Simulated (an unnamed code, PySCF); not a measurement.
Species: Tl, net charge 0, doublet state.

Wanted: ionisation energy (to the singlet state of charge +1; each state is the SCF solution reached for its spin), in eV. Correlated levels leave the core frozen unless marked. UHF or UKS for open shells. No spin-orbit coupling. The frozen core is the preceding noble-gas configuration, with the filled d and f shells of earlier blocks. Past Kr the def2 sets carry scalar-relativistic core potentials. CBS marks a two-point X^-3 extrapolation of the correlation energy; Hartree-Fock from the larger set.

```tsv
level	program	ionisation energy (eV)
SVWN5/def2-TZVPD	unnamed code	…
PBE/def2-TZVPD	unnamed code	…
M06-2X/def2-TZVPD	PySCF	5.36
wB97X-V/def2-TZVPD	unnamed code	5.34
SCS-MP2/def2-TZVPPD	unnamed code	5.16
SCS-MP2/def2-QZVPPD	unnamed code	5.19
CCSD(T)/CBS(def2-TZVPPD,def2-QZVPPD)	unnamed code	…
```

Task: What belongs in the gaps?

Result: 
- SVWN5/def2-TZVPD, ionisation energy (eV): 5.58
- PBE/def2-TZVPD, ionisation energy (eV): 5.42
- CCSD(T)/CBS(def2-TZVPPD,def2-QZVPPD), ionisation energy (eV): 5.27

The unnamed code is a program for electronic structure.
